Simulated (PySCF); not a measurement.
**Proton affinity (−ΔH): calculation against experiment**

Level of theory: ωB97X-D3(BJ)/def2-TZVP single points in PySCF, grid level 2; every species was optimised with PBE0-D3(BJ)/def2-SVP. Thermal corrections: PBE0-D3(BJ)/def2-SVP frequencies, unscaled, ideal gas at 298.15 K and 1 bar, quasi-RRHO entropy.

| molecule | computed / kJ/mol | measured / kJ/mol | difference |
| --- | --- | --- | --- |
| hydrogen cyanide, `C#N` (CHN) | 718 | 713 | 5 |
| `C#CC#N` (C3HN) | 760 | 751 | 9 |
| isobutyraldehyde, `CC(C)C=O` (C4H8O) | 803 | 797 | 6 |
| vinyl acetate, `C=COC(C)=O` (C4H6O2) | 844 | 814 | 30 |
| phosphorin, `c1ccpcc1` (C5H5P) | 839 | 818 | 21 |
| isoprene, `C=CC(=C)C` (C5H8) | 850 | 826 | 24 |
| 3-methyl-2-butanone, `CC(=O)C(C)C` (C5H10O) | 851 | 836 | 14 |
| methylenimine, `C=N` (CH3N) | 880 | 853 | 27 |
| propargylamine, `C#CCN` (C3H5N) | 895 | 887 | 7 |

Measured values: NIST Chemistry WebBook, evaluated or the median of agreeing entries. Evaluated proton affinities, basicities and acidities carry uncertainties of about 8 kJ/mol, some more. Mean signed difference 16.0 kJ/mol, mean absolute 16.0 kJ/mol, over these rows.

vinyl acetate, methylenimine: the gap is larger than usual, and may come from another state, site, conformer or species, from the functional or basis, or from an outlying measurement.

Q: What do calculation and experiment give for `CCC#N` (C3H5N)?

A: Computed 806 kJ/mol, measured 794 kJ/mol.

Differences come from unrounded values, so a last digit can differ from that of the printed terms.

Cost: 10 timed runs behind this (inputs of 3 to 16 atoms) took 12 s to 22 min of wall time each (median 7.5 min), on one thread of various AMD EPYC, Arm Neoverse and Intel Xeon processors. The hosts were shared with other jobs.
